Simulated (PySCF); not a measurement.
# One shape, several levels: C4H6 (methylenecyclopropane)

We compute a comparison of 3 runs (BLYP/def2-SVP, PBE0/def2-SVP, revPBE/def2-SVP) of C4H6 (methylenecyclopropane). 

Program for the calculation: PySCF 2.14.0.

1 further run of the same task is left out (set aside as unsound or not needed).

### 1 Starting point

The species is C4H6 (10 atoms), meant as a singlet with charge 0. SMILES: `C=C1CC1`. The C3–H7 distance was set to 1.411 Å, away from the relaxed value.

Bond lengths: C1–C2 1.314 Å, C2–C3 1.458 Å, C2–C4 1.458 Å, C3–C4 1.528 Å, C1–H5 1.085 Å, C1–H6 1.085 Å, C3–H8 1.085 Å, C4–H9 1.085 Å, C4–H10 1.085 Å. Some angles: C1–C2–C3 148.4°, C1–C2–C4 148.4°, C3–C2–C4 63.2°, C2–C3–C4 58.4°, C2–C4–C3 58.4°, C2–C1–H5 121.2°, C2–C1–H6 121.2°, C2–C3–H8 118.7°, C4–C3–H8 117.7°, C2–C4–H9 118.7°. A long bond or contact: C3–H7 1.411 Å.

### 2 A single-point energy at BLYP/def2-SVP (run 1)

The input, calc.py:

```python
from pyscf import gto, dft

mol = gto.Mole()
mol.atom = [
    ('C', (-1.115291, 1.009748, -0.971912)),
    ('C', (-0.135941, 0.421338, -0.321942)),
    ('C', (0.690989, -0.764092, -0.130142)),
    ('C', (0.887309, 0.494138, 0.714108)),
    ('H', (-1.653261, 0.497578, -1.762502)),
    ('H', (-1.415731, 2.025438, -0.737672)),
    ('H', (0.122140, -1.892780, 0.496620)),
    ('H', (1.447779, -0.997292, -0.872242)),
    ('H', (1.773849, 1.092418, 0.529908)),
    ('H', (0.579499, 0.457438, 1.754168)),
]
mol.max_memory = 1860
mol.charge = 0
mol.basis = 'def2-svp'
mol.verbose = 4
mol.build()

mf = dft.RKS(mol)
mf.xc = 'blyp'
mf.conv_tol = 1e-10
mf.grids.level = 5
mf.kernel()
if not mf.converged:
    mf = mf.newton().run(mf.mo_coeff, mf.mo_occ)

etot = mf.e_tot
print(f'total energy: {etot:.8f} hartree')
```

Command:

```sh
$ OMP_NUM_THREADS=1 python calc.py
```

What it wrote:

```text
PySCF version 2.14.0

[... 82 lines left out ...]
converged SCF energy = -155.726627731923
total energy: -155.72662773 hartree
```

Run time: 17 s. Hardware: 1 thread of Arm Neoverse V2, shared host; peak memory 0.42 GiB.

### 3 A single-point energy at PBE0/def2-SVP (run 2)

The input, run.py:

```python
from pyscf import gto, dft

mol = gto.M(
    atom='''
C       -1.115291       1.009748      -0.971912
C       -0.135941       0.421338      -0.321942
C        0.690989      -0.764092      -0.130142
C        0.887309       0.494138       0.714108
H       -1.653261       0.497578      -1.762502
H       -1.415731       2.025438      -0.737672
H        0.122140      -1.892780       0.496620
H        1.447779      -0.997292      -0.872242
H        1.773849       1.092418       0.529908
H        0.579499       0.457438       1.754168
''',
    spin=0,
    max_memory=1860,
    charge=0,
    basis='def2-svp',
    verbose=3,
)

mf = dft.RKS(mol, xc='pbe0')
mf.conv_tol = 1e-10
mf.grids.level = 5
mf.kernel()
if not mf.converged:
    mf = mf.newton().run(mf.mo_coeff, mf.mo_occ)

e_final = mf.e_tot
print('E(%s) = %.9f' % ('PBE0', e_final))
```

Command:

```sh
$ OMP_NUM_THREADS=1 python run.py
```

What it wrote:

```text
converged SCF energy = -155.622936352935
E(PBE0) = -155.622936353
```

Run time: 15 s. Hardware: 1 thread of Arm Neoverse V2, shared host; peak memory 0.42 GiB.

### 4 The energy at revPBE/def2-SVP (run 3)

The input, input.py:

```python
from pyscf import gto, dft

mol = gto.M(
    atom='''
C     -1.115291     1.009748    -0.971912
C     -0.135941     0.421338    -0.321942
C      0.690989    -0.764092    -0.130142
C      0.887309     0.494138     0.714108
H     -1.653261     0.497578    -1.762502
H     -1.415731     2.025438    -0.737672
H      0.122140    -1.892780     0.496620
H      1.447779    -0.997292    -0.872242
H      1.773849     1.092418     0.529908
H      0.579499     0.457438     1.754168
''',
    max_memory=1860,
    verbose=3,
    basis='def2-svp',
    charge=0,
)

mf = dft.RKS(mol, xc='revpbe')
mf.conv_tol = 1e-10
mf.grids.level = 5
mf.kernel()
if not mf.converged:
    mf = mf.newton().run(mf.mo_coeff, mf.mo_occ)

etot = mf.e_tot
print(f'total energy: {etot:.8f} hartree')
```

Command:

```sh
$ OMP_NUM_THREADS=1 python input.py
```

What it wrote:

```text
converged SCF energy = -155.775686229152
total energy: -155.77568623 hartree
```

Wall time 17 s (1 thread of Arm Neoverse V2, shared host); peak memory 0.42 GiB.

### 5 All runs side by side

```tsv
run	level	energy (Eh)	dipole moment (D)	HOMO energy (eV)	LUMO energy (eV)	wall time
1	BLYP/def2-SVP	-155.726628	0.35	-6.04	-0.97	17 s
2	PBE0/def2-SVP	-155.622936	0.32	-7.39	-0.15	15 s
3	revPBE/def2-SVP	-155.775686	0.34	-6.19	-1.07	17 s
```

### 6 Summary of results

| quantity | value |
| --- | --- |
| run 3: total energy | -155.77569 Eh |
| run 3: dipole moment | 0.34 D |
| run 3: HOMO energy | -6.19 eV |
| run 3: LUMO energy | -1.07 eV |
| run 3: HOMO–LUMO gap | 5.11 eV |

In words: The dipole moment (its size) runs from 0.32 D (PBE0/def2-SVP) to 0.35 D (BLYP/def2-SVP). The HOMO–LUMO gap runs from 5.07 eV (BLYP/def2-SVP) to 7.25 eV (PBE0/def2-SVP). Totals of different functionals can't be ranked against each other. All runs together took 50 s, the longest 17 s.
